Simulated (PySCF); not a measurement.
# One shape, several levels: C2F2 (SMILES FC#CF)

We compute a comparison of 6 runs (B2PLYP/cc-pVTZ, M06-L/cc-pVTZ, TPSS/cc-pVTZ, r2SCAN/cc-pVTZ, wB97M-V/cc-pVTZ, CCSD(T)/cc-pVTZ) of C2F2. 

The results are computed with PySCF 2.14.0.

### 1 The structure to begin with

The species is C2F2 (4 atoms), meant as a singlet with charge 0. SMILES: `FC#CF`. The shape is that of a PBE0-D4/def2-TZVP optimisation.

Bond lengths: F1–C2 1.277 Å, C2–C3 1.184 Å, C3–F4 1.277 Å. Angles: F1–C2–C3 180.0°, C2–C3–F4 180.0°.

### 2 A single-point energy at B2PLYP/cc-pVTZ (run 1)

start.xyz reads:

```xyz
4

F     -0.136400     0.128000     1.852800
C     -0.033700     0.030200     0.583200
C      0.061400    -0.060400    -0.593400
F      0.164100    -0.158200    -1.863000
```

run.py reads:

```python
from pyscf import gto, dft, mp

mol = gto.M(
    atom='start.xyz',
    max_memory=1860,
    basis='cc-pvtz',
    spin=0,
    verbose=4,
)

mf = dft.RKS(mol, xc='0.53*HF + 0.47*B88, 0.73*LYP')
mf.conv_tol = 1e-10
mf.grids.level = 5
mf.kernel()
if not mf.converged:
    mf = mf.newton().run(mf.mo_coeff, mf.mo_occ)

pt = mp.MP2(mf, frozen=4).run()
e_tot = mf.e_tot + 0.27 * pt.e_corr
print('PT2 part  %.8f' % (0.27 * pt.e_corr))
print('E = %.10f Eh' % e_tot)
```

On the command line:

```console
$ OMP_NUM_THREADS=1 python run.py
```

What it wrote:

```text
PySCF version 2.14.0

[... 72 lines left out ...]
converged SCF energy = -275.431504684633
[... 1 line left out ...]
******** <class 'pyscf.mp.mp2.RMP2'> ********
nocc = 11, nmo = 116
frozen orbitals 4
E(RMP2) = -276.380813053853  E_corr = -0.949308369220057
E(SCS-RMP2) = -276.352529926125  E_corr = -0.921025241491892
E_corr(same-spin) = -0.251705540275588
E_corr(oppo-spin) = -0.697602828944469
PT2 part  -0.25631326
E = -275.6878179443 Eh
```

Wall time 17 s (1 thread of Arm Neoverse V2, shared host); peak memory 0.65 GiB.

### 3 A single-point energy at M06-L/cc-pVTZ (run 2)

run.py reads:

```python
from pyscf import gto, dft

system = gto.M(
    atom='''
F     -0.136400     0.128000     1.852800
C     -0.033700     0.030200     0.583200
C      0.061400    -0.060400    -0.593400
F      0.164100    -0.158200    -1.863000
''',
    spin=0,
    verbose=3,
    basis='cc-pvtz',
    max_memory=1860,
)

mf = dft.RKS(system)
mf.xc = 'm06-l'
mf.grids.level = 5
mf.conv_tol = 1e-10
mf.kernel()
if not mf.converged:
    mf = mf.newton().run(mf.mo_coeff, mf.mo_occ)

energy = mf.e_tot
print(f'total energy: {energy:.8f} hartree')
```

On the command line:

```console
$ OMP_NUM_THREADS=1 python run.py
```

What it wrote:

```text
converged SCF energy = -275.807176138154
total energy: -275.80717614 hartree
```

Wall time 34 s (1 thread of Arm Neoverse V2, shared host); peak memory 0.69 GiB.

Run 3 isn't shown in full; the table further down has it.

### 4 A single-point energy at r2SCAN/cc-pVTZ (run 4)

input.py reads:

```python
from pyscf import gto, dft

mol = gto.M(
    atom=[
    ('F', (-0.136400, 0.128000, 1.852800)),
    ('C', (-0.033700, 0.030200, 0.583200)),
    ('C', (0.061400, -0.060400, -0.593400)),
    ('F', (0.164100, -0.158200, -1.863000)),
],
    basis='cc-pvtz',
    spin=0,
    max_memory=1860,
    verbose=3,
)

mf = dft.RKS(mol)
mf.xc = 'r2scan'
mf.grids.level = 5
mf.conv_tol = 1e-10
mf.kernel()
if not mf.converged:
    mf = mf.newton().run(mf.mo_coeff, mf.mo_occ)

e_tot = mf.e_tot
print('E = %.10f Eh' % e_tot)
```

On the command line:

```console
$ OMP_NUM_THREADS=1 python input.py
```

What it wrote:

```text
converged SCF energy = -275.725033036222
E = -275.7250330362 Eh
```

Wall time 31 s (1 thread of Arm Neoverse V2, shared host); peak memory 0.69 GiB.

Run 5 isn't shown in full; the table further down has it.

### 5 A single-point energy at CCSD(T)/cc-pVTZ (run 6)

geometry.xyz reads:

```xyz
4

F     -0.136400     0.128000     1.852800
C     -0.033700     0.030200     0.583200
C      0.061400    -0.060400    -0.593400
F      0.164100    -0.158200    -1.863000
```

calc.py reads:

```python
# FC#CF
from pyscf import gto, cc

mol = gto.Mole()
mol.atom = 'geometry.xyz'
mol.basis = 'cc-pvtz'
mol.verbose = 3
mol.spin = 0
mol.charge = 0
mol.max_memory = 1860
mol.build()

myscf = mol.RHF()
myscf.conv_tol = 1e-10
myscf.kernel()
if not myscf.converged:
    myscf = myscf.newton().run(myscf.mo_coeff, myscf.mo_occ)

mycc = cc.CCSD(myscf, frozen=4)
mycc.kernel()
e_t = mycc.ccsd_t()
e_tot = mycc.e_tot + e_t
print(f'total energy: {e_tot:.8f} hartree')
```

On the command line:

```console
$ OMP_NUM_THREADS=1 python calc.py
```

What it wrote:

```text
converged SCF energy = -274.567939094504
E(CCSD) = -275.3598153469233  E_corr = -0.7918762524194293
CCSD(T) correction = -0.0313604678319296
total energy: -275.39117581 hartree
```

Wall time 2.1 min (1 thread of Arm Neoverse V2, shared host); peak memory 1.8 GiB.

### 6 The series

| run | level | frozen core orbitals | nlc grid | energy (Eh) | dipole moment (D) of the reference | HOMO energy (eV) | LUMO energy (eV) | wall time |
| --- | --- | --- | --- | --- | --- | --- | --- | --- |
| 1 | B2PLYP/cc-pVTZ | 4 | – | -275.687818 | 0.00 | -9.45 | 2.77 | 17 s |
| 2 | M06-L/cc-pVTZ | – | – | -275.807176 | 0.00 | -6.86 | 0.41 | 34 s |
| 3 | TPSS/cc-pVTZ | – | – | -275.880464 | 0.00 | -6.77 | 0.00 | 29 s |
| 4 | r2SCAN/cc-pVTZ | – | – | -275.725033 | 0.00 | -6.99 | 0.15 | 31 s |
| 5 | wB97M-V/cc-pVTZ | – | 1 | -275.784162 | 0.00 | -10.45 | 3.41 | 57 s |
| 6 | CCSD(T)/cc-pVTZ | 4 | – | -275.391176 | 0.00 | -11.54 | 5.53 | 2.1 min |

### 7 Results

| quantity | value |
| --- | --- |
| run 6: total energy | -275.39118 Eh |
| run 6: dipole moment (Hartree–Fock density) | 0.00 D |
| run 6: HOMO energy (Hartree–Fock orbitals) | -11.54 eV |
| run 6: LUMO energy (Hartree–Fock orbitals) | 5.53 eV |
| run 6: HOMO–LUMO gap (Hartree–Fock orbitals) | 17.07 eV |
| run 6: correlation energy (4 core orbitals frozen) | -823.2 mEh |
| run 6: (T) correction | -31.36 mEh |
| run 6: T1 diagnostic | 0.013 |

What this shows: Over runs 1, 2, 3, 4, 5 the HOMO–LUMO gap runs from 6.77 eV (TPSS/cc-pVTZ) to 13.86 eV (wB97M-V/cc-pVTZ). Totals of different functionals can't be ranked against each other. All runs together took 4.9 min, the longest 2.1 min.
